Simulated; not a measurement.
Input:

Input:
```yaml
crystal:
  periodic: [false, false, false]
  atoms:
    - {symbol: S, position_ang: [0.00303761, -0.00614235, 0.36569188]}
    - {symbol: O, position_ang: [0.01672100, 1.24449272, -0.34505602]}
    - {symbol: O, position_ang: [-0.02279623, -1.23220801, -0.38632774]}
basis:
  gaussian:
    orbitals: def2-TZVP
hamiltonian:
  xc: b3lyp
  dispersion: d3bj
phonons: {temperatures: {t_min: 298.15, t_max: 298.15, t_step: 100}}
```

Problem. Which total energy does the run end on?

Solution. -548.72476 Eh (B3LYP-D3(BJ)/def2-TZVP). The basis has 99 functions.
